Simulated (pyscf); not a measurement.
Four-centre exchange: HO–SiH₂–NH–Al(Cl)–Cl + H₂ → H₂N–SiH₂–OH + Cl–AlH–Cl

Gas phase, singlet surface, charge 0. Bonds broken: N1–Al2, H5–H10. Bonds formed: N1–H5, Al2–H10. Single points on ωB97X-D3(BJ)/def2-SVP structures (PySCF, gas phase).

Transition state (Å):

```xyz
12

N     -0.8854     0.7874     1.0821
Al    -1.2363    -1.0428     0.9028
Cl    -1.1372    -1.6879    -1.1075
Cl    -2.6202    -1.9127     2.2098
H      0.1355    -0.1102     1.5235
H     -1.3204     1.2717     1.8698
O      0.7006     1.0225    -1.1744
Si    -0.4794     1.8013    -0.3118
H      0.4246     0.2334    -1.6585
H      0.3855    -1.0855     1.6188
H     -1.7006     2.0413    -1.1304
H      0.0832     3.0831     0.1783
```

One imaginary mode, 1337i cm⁻¹; descent along it reached the two sides named, in the forms told below.

| bond | change | reactant side (Å) | saddle | product side |
|---|---|---|---|---|
| N1–Al2 | breaks | 1.842 | 1.872 | 2.014 |
| H5–H10 | breaks | 0.748 | 1.011 | 2.8 |
| N1–H5 | forms | 4.0 | 1.429 | 1.025 |
| Al2–H10 | forms | 2.514 | 1.773 | 1.576 |

Electronic energies relative to the separated reactants (kJ/mol):

```json
[
 {"level": "ωB97X-D3(BJ)/def2-TZVP", "barrier": "127.9", "reaction energy": "+137.2", "reverse barrier": "-9.4"},
 {"level": "PBE/def2-TZVP", "barrier": "98.5", "reaction energy": "+102.4", "reverse barrier": "-3.8"},
 {"level": "r²SCAN/def2-TZVP", "barrier": "109.1", "reaction energy": "+125.7", "reverse barrier": "-16.6"},
 {"level": "B3LYP-D3(BJ)/def2-TZVP", "barrier": "113.7", "reaction energy": "+117.5", "reverse barrier": "-3.8"},
 {"level": "PBE0-D3(BJ)/def2-TZVP", "barrier": "106.7", "reaction energy": "+118.6", "reverse barrier": "-11.9"},
 {"level": "M06-2X/def2-TZVP", "barrier": "131.5", "reaction energy": "+138.0", "reverse barrier": "-6.6"},
 {"level": "ωB97M-D3(BJ)/def2-TZVP", "barrier": "122.3", "reaction energy": "+117.2", "reverse barrier": "5.1"},
 {"level": "HF/def2-TZVP", "barrier": "170.3", "reaction energy": "+94.7", "reverse barrier": "75.6"}
]
```

With ωB97M-D3(BJ)/def2-TZVP energies and thermal terms (ideal gas, 1 atm, RRHO with modes under 100 cm⁻¹ raised to 100, one conformer, R ln 2 for chiral ones without a mode under 150 cm⁻¹), in kJ/mol:

```
T (K)    ΔH‡    ΔG‡      ΔH      ΔG
-----  -----  -----  ------  ------
298    127.2  161.7  +126.3  +105.4
600    122.5  198.8  +121.4   +86.2
900    121.1  237.4  +117.6   +69.5
1200   121.4  276.1  +114.8   +53.9
```

On the reactant side the descent ends in H₂ beside HO–SiH₂–NH–Al(Cl)–Cl, whose own Al–O contact is kept (not fully relaxed), 22.4 kJ/mol over the separated species and 105.4 kJ/mol under the saddle at ωB97X-D3(BJ)/def2-TZVP. On the product side the descent ends in an adduct with a Al–N contact, 159.2 kJ/mol under the separated species and 149.9 kJ/mol under the saddle at ωB97X-D3(BJ)/def2-TZVP. At ωB97X-D3(BJ)/def2-TZVP, PBE, r²SCAN, B3LYP-D3(BJ), PBE0-D3(BJ), M06-2X the saddle lies under the separated products, which points to a path from their complex (located at ωB97X-D3(BJ) alone), and parting the products costs more than the saddle. What is counted as broken (Al–N) persists as a longer contact in the product adduct; parting that adduct is a step of its own. At the saddle there is also a short Al–H contact that neither side keeps. HO–SiH₂–NH–Al(Cl)–Cl is closed into a four-membered Al–N–Si–O ring by a dative Al–O contact; the short Al–Si distance across the ring is no dative bond. This is the saddle that the search found; another between the same sides may lie lower.
